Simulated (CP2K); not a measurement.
# MNDOD run of AlNH2Cl (SMILES [NH2][Al][Cl])

What is the vertical doublet–quartet gap of AlNH2Cl at MNDOD? 

The results are computed with CP2K 2026.2.

1 further run of the same task is left out (set aside as unsound or not needed).

**1. The molecule**

AlNH2Cl has 5 atoms, charge 0, and is taken as a doublet. As SMILES, `[NH2][Al][Cl]`. Geometry: relaxed at PBE0-D4/def2-TZVP. This is one conformer, not always the lowest.

Bond lengths: N1–Al2 1.765 Å, Al2–Cl3 2.116 Å, N1–H4 1.007 Å, N1–H5 1.009 Å. Angles: N1–Al2–Cl3 116.7°, Al2–N1–H4 124.9°, Al2–N1–H5 124.1°, H4–N1–H5 111.0°.

**2. A single-point energy at MNDOD**

Contents of qs.inp:

```
&GLOBAL
 PROJECT_NAME qs
 RUN_TYPE ENERGY
 PRINT_LEVEL MEDIUM
&END GLOBAL

&FORCE_EVAL
 METHOD QUICKSTEP
 &DFT
  MULTIPLICITY 2
  UKS T
  &QS
   METHOD MNDOD
   EPS_DEFAULT 1.0E-10
   &SE
    &COULOMB
     CUTOFF [angstrom] 50
     RC_RANGE [angstrom] 0
    &END COULOMB
    &EXCHANGE
     CUTOFF [angstrom] 50
     RC_RANGE [angstrom] 0
    &END EXCHANGE
   &END SE
  &END QS
  &POISSON
   PERIODIC NONE
   POISSON_SOLVER ANALYTIC
  &END POISSON
  &SCF
   SCF_GUESS ATOMIC
   EPS_SCF 1.0E-06
   MAX_SCF 80
   &DIAGONALIZATION
    ALGORITHM STANDARD
   &END DIAGONALIZATION
   &MIXING
    METHOD DIRECT_P_MIXING
    ALPHA 0.4
   &END MIXING
  &END SCF
  &PRINT
   &MOMENTS
    PERIODIC F
    REFERENCE COM
    MAX_MOMENT 1
   &END MOMENTS
   &MO ON
    ENERGIES T
    OCCUPATION_NUMBERS T
    NDIGITS 6
    &EACH
     QS_SCF 0
    &END EACH
    ADD_LAST NUMERIC
   &END MO
   &HIRSHFELD OFF
   &END HIRSHFELD
  &END PRINT
 &END DFT
 &SUBSYS
  &CELL
   ABC 13.2 12.8 12.3
   PERIODIC NONE
  &END CELL
  &COORD
   N     -0.549400     0.461700    -0.232000
   Al     0.402600    -0.291600     1.049100
   Cl     1.907000    -1.649700     0.440800
   H     -1.293600     1.123300    -0.083500
   H     -0.416600     0.282700    -1.215900
  &END COORD
  &TOPOLOGY
   &CENTER_COORDINATES
   &END CENTER_COORDINATES
  &END TOPOLOGY
 &END SUBSYS
&END FORCE_EVAL
```

On the command line:

```bash
$ OMP_NUM_THREADS=1 cp2k.psmp -i qs.inp -o qs.out
```

Output:

```text
CP2K| version string:                                       CP2K version 2026.2
 CP2K| Input file name                                                    qs.inp

 GLOBAL| Basis set file name                                           BASIS_SET
 GLOBAL| Potential file name                                           POTENTIAL
 GLOBAL| Coordinate file name                                      __STD_INPUT__
 GLOBAL| Method name                                                        CP2K
 GLOBAL| Project name                                                         qs
 GLOBAL| Run type                                                         ENERGY
 GLOBAL| FFT library                                                       FFTW3
 GLOBAL| Diagonalization library                                       ScaLAPACK
 GLOBAL| Global print level                                               MEDIUM
 GLOBAL| Total number of message passing processes                             1
 GLOBAL| Number of threads for this process                                    1
 GLOBAL| CPU model name                                 Intel(R) Xeon(R) 6975P-C

 CELL| Volume [angstrom^3]:                                          2078.208000
 CELL| Vector a [angstrom]:      13.200     0.000     0.000   |a| =    13.200000
 CELL| Vector b [angstrom]:       0.000    12.800     0.000   |b| =    12.800000
 CELL| Vector c [angstrom]:       0.000     0.000    12.300   |c| =    12.300000
 CELL| Angle (b,c), alpha [degree]:                                    90.000000
 CELL| Angle (a,c), beta  [degree]:                                    90.000000
 CELL| Angle (a,b), gamma [degree]:                                    90.000000
 CELL| Numerically orthorhombic:                                             YES
 CELL| Periodicity                                                          NONE

 GENERATE|  Preliminary Number of Bonds generated:                             0
 GENERATE|  Achieved consistency in connectivity generation.

                                   2008 - 2015

 SEMIEMPIRICAL|                             Coulomb Integral cutoff/taper values
 SEMIEMPIRICAL| Cutoff [a.u.]                                             94.486
 SEMIEMPIRICAL| Taper  [a.u.]                                             94.486
 SEMIEMPIRICAL| Range  [a.u.]                                              0.000

 SEMIEMPIRICAL|                            Exchange Integral cutoff/taper values
 SEMIEMPIRICAL| Cutoff [a.u.]                                             94.486
 SEMIEMPIRICAL| Taper  [a.u.]                                             94.486
 SEMIEMPIRICAL| Range  [a.u.]                                              0.000

 ATOMIC KIND INFORMATION

  1. Atomic kind: N                                     Number of atoms:       1

     Orbital Basis Set                                           Nitrogen_STO-6G

       Number of orbital shell sets:                                           2
       Number of orbital shells:                                               2
       Number of primitive Cartesian functions:                               12
       Number of Cartesian basis functions:                                    4
       Number of spherical basis functions:                                    4
       Norm type:                                                              2

     AE Potential information for                                       Nitrogen
       Gaussian exponent of the core charge distribution:               3.555556
       Electronic configuration (s p d ...):                       2   3   0   0

  2. Atomic kind: Al                                    Number of atoms:       1

     Orbital Basis Set                                          Aluminium_STO-6G

       Number of orbital shell sets:                                           3
       Number of orbital shells:                                               3
       Number of primitive Cartesian functions:                               18
       Number of Cartesian basis functions:                                   10
       Number of spherical basis functions:                                    9
       Norm type:                                                              2

     AE Potential information for                                      Aluminium
       Gaussian exponent of the core charge distribution:               1.436369
       Electronic configuration (s p d ...):                       2   1   0   0

  3. Atomic kind: Cl                                    Number of atoms:       1

     Orbital Basis Set                                           Chlorine_STO-6G

       Number of orbital shell sets:                                           3
       Number of orbital shells:                                               3
       Number of primitive Cartesian functions:                               18
       Number of Cartesian basis functions:                                   10
       Number of spherical basis functions:                                    9
       Norm type:                                                              2

     AE Potential information for                                       Chlorine
       Gaussian exponent of the core charge distribution:               2.040608
       Electronic configuration (s p d ...):                       2   5   0   0

  4. Atomic kind: H                                     Number of atoms:       2

     Orbital Basis Set                                           Hydrogen_STO-6G

       Number of orbital shell sets:                                           1
       Number of orbital shells:                                               1
       Number of primitive Cartesian functions:                                6
       Number of Cartesian basis functions:                                    1
       Number of spherical basis functions:                                    1
       Norm type:                                                              2

     AE Potential information for                                       Hydrogen
       Gaussian exponent of the core charge distribution:              12.500000
       Electronic configuration (s p d ...):                       1   0   0   0

 MOLECULE KIND INFORMATION

 All atoms are their own molecule, skipping detailed information

 TOTAL NUMBERS AND MAXIMUM NUMBERS

  Total number of            - Atomic kinds:                                   4
                             - Atoms:                                          5
                             - Shell sets:                                    10
                             - Shells:                                        10
                             - Primitive Cartesian functions:                 60
                             - Cartesian basis functions:                     26
                             - Spherical basis functions:                     24

  Maximum angular momentum of the orbital basis functions:                     2

 MODULE QUICKSTEP: ATOMIC COORDINATES IN ANGSTROM

   Atom Kind Element         X             Y             Z       Z(eff)     Mass
      1    1 N     7      5.743900      7.124900      6.001400   5.0000  14.0067
      2    2 Al   13      6.695900      6.371600      7.282500   3.0000  26.9815
      3    3 Cl   17      8.200300      5.013500      6.674200   7.0000  35.4530
      4    4 H     1      4.999700      7.786500      6.149900   1.0000   1.0079
      5    4 H     1      5.876700      6.945900      5.017500   1.0000   1.0079

 SCF PARAMETERS         Density guess:                                    ATOMIC
                        --------------------------------------------------------
                        max_scf:                                              80
                        max_scf_history:                                       0
                        max_diis:                                              4
                        --------------------------------------------------------
                        eps_scf:                                        1.00E-06
                        eps_scf_history:                                0.00E+00
                        eps_diis:                                       1.00E-01
                        eps_eigval:                                     1.00E-05
                        --------------------------------------------------------
                        level_shift [a.u.]:                             0.000000
                        --------------------------------------------------------
                        Mixing method:                           DIRECT_P_MIXING
                        --------------------------------------------------------
                        No outer SCF

 PW_GRID| Information for grid number                                          1
 PW_GRID| Cutoff [a.u.]                                                      1.0
 PW_GRID| spherical cutoff:                                                   NO
 PW_GRID|   Bounds   1             -6       5                Points:          12
 PW_GRID|   Bounds   2             -6       5                Points:          12
 PW_GRID|   Bounds   3             -6       5                Points:          12
 PW_GRID| Volume element (a.u.^3)   8.116         Volume (a.u.^3)     14024.4429
 PW_GRID| Grid span                                                    FULLSPACE

 POISSON| Solver                                                        ANALYTIC
 POISSON| Periodicity                                                       NONE

 Extrapolation method: initial_guess

 Spin 1

 Number of electrons:                                                          9
 Number of occupied orbitals:                                                  9
 Number of molecular orbitals:                                                 9

 Spin 2

 Number of electrons:                                                          8
 Number of occupied orbitals:                                                  8
 Number of molecular orbitals:                                                 8

 Number of orbital functions:                                                 24
 Number of independent orbital functions:                                     24

 SCF WAVEFUNCTION OPTIMIZATION

  Step     Update method      Time    Convergence         Total energy    Change
  ------------------------------------------------------------------------------
     1 P_Mix/Diag. 0.40E+00    0.0     0.47073299       -16.9814593800 -1.70E+01
     2 P_Mix/Diag. 0.40E+00    0.0     0.29122845       -18.0656789791 -1.08E+00
     3 P_Mix/Diag. 0.40E+00    0.0     0.15617731       -18.8436256745 -7.78E-01
     4 P_Mix/Diag. 0.40E+00    0.0     0.10121138       -19.3643561555 -5.21E-01
     5 P_Mix/Diag. 0.40E+00    0.0     0.07354846       -19.6995017514 -3.35E-01
     6 DIIS/Diag.  0.60E-02    0.0     0.14869482       -19.9103599136 -2.11E-01
     7 P_Mix/Diag. 0.40E+00    0.0     0.00830854       -20.2485041600 -3.38E-01
     8 DIIS/Diag.  0.76E-03    0.0     0.01056187       -20.2485344831 -3.03E-05
     9 DIIS/Diag.  0.11E-02    0.0     0.00489851       -20.2486343474 -9.99E-05
    10 DIIS/Diag.  0.18E-02    0.0     0.00165596       -20.2486022231  3.21E-05
    11 DIIS/Diag.  0.16E-02    0.0     0.00392861       -20.2486189259 -1.67E-05
    12 DIIS/Diag.  0.21E-02    0.0     0.01535797       -20.2485870492  3.19E-05
    13 DIIS/Diag.  0.28E-04    0.0     0.00012348       -20.2486588191 -7.18E-05
    14 DIIS/Diag.  0.11E-04    0.0     0.00004801       -20.2486588646 -4.56E-08
    15 DIIS/Diag.  0.38E-05    0.0     0.00002452       -20.2486588706 -5.93E-09
    16 DIIS/Diag.  0.96E-06    0.0     0.00000498       -20.2486588716 -9.81E-10
    17 DIIS/Diag.  0.29E-06    0.0     0.00000118       -20.2486588716 -5.58E-11
    18 DIIS/Diag.  0.16E-06    0.0     0.00000033       -20.2486588716 -5.85E-12

  *** SCF run converged in    18 steps ***

  Core-core repulsion energy [eV]:                            575.67852280153249
  Core Hamiltonian energy [eV]:                              -913.97558099558671
  Two-electron integral energy [eV]:                         -425.39394188392839
  Electronic energy [eV]:                                   -1126.67255193755091

  Total energy [eV]:                                         -550.99402913601853

  Atomic reference energy [eV]:                               549.26001053614050
  Heat of formation [kcal/mol]:                               -39.98742203208361

 MO| ALPHA EIGENVALUES AND OCCUPATION NUMBERS
 MO|
 MO|  Index      Eigenvalue [a.u.]        Eigenvalue [eV]             Occupation
 MO|      1              -1.197269             -32.579360               1.000000
 MO|      2              -0.677132             -18.425711               1.000000
 MO|      3              -0.641871             -17.466194               1.000000
 MO|      4              -0.569339             -15.492505               1.000000
 MO|      5              -0.486085             -13.227040               1.000000
 MO|      6              -0.438844             -11.941558               1.000000
 MO|      7              -0.432457             -11.767759               1.000000
 MO|      8              -0.400573             -10.900156               1.000000
 MO|      9              -0.308436              -8.392978               1.000000
 MO| Sum:                                                               9.000000
 MO| E(Fermi):           -0.308436 a.u.         -8.392978 eV

 MO| BETA EIGENVALUES AND OCCUPATION NUMBERS
 MO|
 MO|  Index      Eigenvalue [a.u.]        Eigenvalue [eV]             Occupation
 MO|      1              -1.196843             -32.567747               1.000000
 MO|      2              -0.673476             -18.326207               1.000000
 MO|      3              -0.640356             -17.424982               1.000000
 MO|      4              -0.562260             -15.299866               1.000000
 MO|      5              -0.479559             -13.049465               1.000000
 MO|      6              -0.438265             -11.925796               1.000000
 MO|      7              -0.429318             -11.682343               1.000000
 MO|      8              -0.400900             -10.909037               1.000000
 MO| Sum:                                                               8.000000
 MO| E(Fermi):           -0.400900 a.u.        -10.909037 eV

 POPULATION ANALYSIS

 # Atom  Element  Kind  Atomic population (alpha,beta)   Net charge  Spin moment
      1     N        1           2.733967     2.730962    -0.464928     0.003005
      2     Al       2           1.791211     0.851658     0.357131     0.939553
      3     Cl       3           3.619521     3.582132    -0.201653     0.037390
      4     H        4           0.423836     0.423817     0.152348     0.000019
      5     H        4           0.431466     0.411432     0.157103     0.020034
 # Total charge and spin         9.000000     8.000000    -0.000000

 SE_DIPOLE| Dipole type                                             non-periodic
 SE_DIPOLE| Moment [a.u.]           0.62477732      -0.55023103      -0.03874011
 SE_DIPOLE| Moment [Debye]          1.58802540      -1.39854765      -0.09846752
 SE_DIPOLE| Derivative [a.u.]       0.00000000       0.00000000       0.00000000

 ENERGY| Total FORCE_EVAL ( QS ) energy [hartree]            -20.248658871616421

 MEMORY| Estimated peak process memory [MiB]                                 187

 -------------------------------------------------------------------------------
 ----                             MULTIGRID INFO                            ----
 -------------------------------------------------------------------------------
 total grid count     :          2970              cutoff [a.u.]            1.00

 -------------------------------------------------------------------------------
 -                                                                             -
 -                                T I M I N G                                  -
 -                                                                             -
 -------------------------------------------------------------------------------
 SUBROUTINE                       CALLS  ASD         SELF TIME        TOTAL TIME
                                MAXIMUM       AVERAGE  MAXIMUM  AVERAGE  MAXIMUM
 CP2K                                 1  1.0    0.004    0.004    0.048    0.048
 qs_energies                          1  2.0    0.000    0.000    0.039    0.039
 scf_env_do_scf                       1  3.0    0.000    0.000    0.037    0.037
 scf_env_do_scf_inner_loop           18  4.0    0.001    0.001    0.037    0.037
 qs_scf_new_mos                      18  5.0    0.000    0.000    0.027    0.027
 calculate_dm_sparse                 36  6.0    0.000    0.000    0.013    0.013
 cp_dbcsr_plus_fm_fm_t               36  7.0    0.000    0.000    0.013    0.013
 dbcsr_multiply_generic              36  8.0    0.001    0.001    0.010    0.010
 qs_ks_update_qs_env                 18  5.0    0.000    0.000    0.008    0.008
 rebuild_ks_matrix                   18  6.0    0.000    0.000    0.008    0.008
 build_se_fock_matrix                18  7.0    0.000    0.000    0.008    0.008
 build_fock_matrix_coulomb           18  8.0    0.001    0.001    0.006    0.006
 eigensolver_simple                  36  6.0    0.001    0.001    0.006    0.006
 make_m2s                            72  9.0    0.000    0.000    0.005    0.005
 cp_fm_syevd                         36  7.0    0.000    0.000    0.005    0.005
 -------------------------------------------------------------------------------

 -------------------------------------------------------------------------------
```

Run time: 0.9 s. Hardware: 1 thread of Intel Xeon 6975P-C (Granite Rapids), shared host; peak memory 0.19 GiB.

(Continued in part 2 of 2.)
